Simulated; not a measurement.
Species: CH₃NO, charge 0, singlet. CH3NO (SMILES NC=O).
B3LYP-D3(BJ)/def2-TZVP minimum from the program:
```
C
O 1 1.2093
N 1 1.3564 2 124.95
H 3 1.0045 1 121.30 2 180.00
H 3 1.0072 4 119.31 1 180.00
H 1 1.1056 2 122.73 3 180.00
```

Total energies in hartree. Open shells are spin-unrestricted; no spin-orbit coupling. Cores are frozen in correlated methods. No relativity. Where a partner has so few electrons that a lower coupled-cluster level is exact, that level stands in.

```csv
species,HF/cc-pVTZ,CCSD(T)/cc-pVTZ,HF/cc-pVQZ,CCSD(T)/cc-pVQZ,CCSD(T)/cc-pVDZ,CCSDT(Q)/cc-pVDZ
1: CH3NO (SMILES NC=O),-169.00155,-169.64159,-169.01492,-169.69553,-169.46438,-169.46646
2: N (quartet),-54.40069,-54.51471,-54.40372,-54.52482,-54.47850,-54.47866
3: C (triplet),-37.69157,-37.78076,-37.69331,-37.78654,-37.76038,-37.76071
4: O (triplet),-74.81176,-74.97396,-74.81729,-74.99357,-74.90995,-74.91013
5: H (doublet),-0.49981,-0.49981,-0.49995,-0.49995,-0.49928,-0.49928
```

Task: Work out the enthalpy of formation at 298 K (by atomisation, with harmonic B3LYP-D3(BJ) thermal terms and the atoms' measured values of the G2/97 table; no spin-orbit terms) in kcal/mol: take Hartree-Fock from cc-pVQZ, extrapolate the CCSD(T) correlation energy as X^-3 (X = 3, 4), and add CCSDT(Q) - CCSD(T) in cc-pVDZ. The further terms named in the bracket sum to +0.83246 hartree. 1 hartree = 627.51 kcal/mol.

Result: 
Species 1: correlation (64·(-0.68061) - 27·(-0.64004))/37 = -0.71022; step -0.00208; E1 = -169.01492 + (-0.71022) + (-0.00208) = -169.72722
Species 2: correlation (64·(-0.12110) - 27·(-0.11402))/37 = -0.12627; step -0.00016; E2 = -54.40372 + (-0.12627) + (-0.00016) = -54.53015
Species 3: correlation (64·(-0.09323) - 27·(-0.08919))/37 = -0.09618; step -0.00033; E3 = -37.69331 + (-0.09618) + (-0.00033) = -37.78982
Species 4: correlation (64·(-0.17628) - 27·(-0.16220))/37 = -0.18655; step -0.00018; E4 = -74.81729 + (-0.18655) + (-0.00018) = -75.00402
Species 5: correlation (64·(0.00000) - 27·(0.00000))/37 = 0.00000; step +0.00000; E5 = -0.49995 + (0.00000) + (+0.00000) = -0.49995
+1·E1 -1·E2 -1·E3 -1·E4 -3·E5 +0.83246 = -0.07092 hartree = -44.5 kcal/mol. Measured: -46.3 kcal/mol, -193.9 kJ/mol (CRC Handbook, as tabulated in the package chemicals); atomic spin-orbit terms, which the calculations lack, would raise the computed values. The composite differs from it by +1.8 kcal/mol; core, relativistic and spin-orbit terms are not in it.
